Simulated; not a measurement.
# Volume per atom (Å³) in related cells

A. Cu (fcc, Fm-3m)
B. Al (fcc, Fm-3m)
C. Ni (fcc, Fm-3m), parallel moments
D. Mo (bcc, Im-3m)

Plane-wave PAW calculations with the program, its default PAW set. Each column's cells are at rest at that level; cells on a host keep its relaxed lattice. Cells are local rest points, mostly with their start's symmetry.

| cell | PBE |
|---|---|
| A | 11.96 |
| B | 16.50 |
| C | 10.91 |
| D | 15.79 |

With PBE the value is lowest for C and highest for B.
